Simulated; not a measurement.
Breaking the F1–F2 bond in F2 (multiplicity 1 held). Energies count from the point at 1.396 Å.


Active spaces are followed from rest.

Cores are frozen in the correlated methods.

The values were computed with an electronic-structure code (Gaussian orbitals). Each number belongs to the level named beside it.

Question: Estimate the energy at R = 5.586 Å that FIC-MRCISD+Q on CASSCF(14,8)/cc-pVDZ returns for this input.

Answer: 1.10 eV

Question: Predict the energy at R = 5.586 Å from FIC-MRCISD on CASSCF(14,8)/cc-pVDZ.

Answer: 1.04 eV

Question: What energy at R = 5.586 Å does FIC-NEVPT4(SD) on CASSCF(14,8)/cc-pVDZ give?

Answer: 1.13 eV

The program is a first-principles code.
